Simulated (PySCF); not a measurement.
Species: borole, C4H5B.
Bonds: B1–C2, C2–C3 (double), C3–C4, C4–C5 (double), B1–C5. Hydrogens: H6 on B1; H7 on C2; H8 on C3; H9 on C4; H10 on C5.

The calculation used PBE0-D3(BJ)/def2-SVP geometry optimisation, gas phase in PySCF 2.14.0.

(1) Give the optimised bond lengths and angles.

## Answers

(1) 
```json
{"bond": "B1–C2, B1–C5", "length (Å)": "1.584", "order": "single"}
{"bond": "C2=C3, C4=C5", "length (Å)": "1.345", "order": "double"}
{"bond": "C3–C4", "length (Å)": "1.510", "order": "single"}
{"bond": "B1–H6", "length (Å)": "1.208", "order": "single"}
{"bond": "C2–H7, C5–H10", "length (Å)": "1.091", "order": "single"}
{"bond": "C3–H8, C4–H9", "length (Å)": "1.096", "order": "single"}
```

Bonds in one row agree within 0.01 Å and their mean is given. Orders are formal, as drawn. A selection of angles:
```json
{"angle": "C2–B1–C5", "degrees": "105.0"}
{"angle": "C2–B1–H6", "degrees": "127.5"}
{"angle": "B1–C2–C3", "degrees": "105.7"}
{"angle": "B1–C2–H7", "degrees": "130.6"}
{"angle": "C3–C2–H7", "degrees": "123.7"}
{"angle": "C2–C3–C4", "degrees": "111.8"}
{"angle": "C2–C3–H8", "degrees": "126.4"}
{"angle": "C4–C3–H8", "degrees": "121.7"}
```

Torsions: C5–B1–C2–C3 0° (synperiplanar); B1–C2–C3–C4 0° (synperiplanar); C2–C3–C4–C5 0° (synperiplanar); C3–C4–C5–B1 0° (synperiplanar); C2–B1–C5–C4 0° (synperiplanar).

The C–C distances run from 1.345 Å (C2=C3, drawn double) to 1.510 Å (C3–C4, drawn single), a spread of 0.165 Å. B1 (ring boron) is planar (angles 127.5°, 127.5° and 105.0°, sum 360.0°, 0.00 Å off the plane of its three neighbours). The 5-membered ring B1–C2–C3–C4–C5 has internal angles of 105.0° to 111.9°; it is planar, 0.00 Å rms from its mean plane, widest ring torsion 0°. The 5 heavy atoms lie in one plane (0.002 Å rms).

Point group: C2v (tolerance 0.08 Å). Stationary, but not proved a minimum.

Run time: the PBE0-D3(BJ)/def2-SVP geometry optimisation behind this (10 atoms in its input) needed 8.5 s of wall time on one thread (processor not recorded).
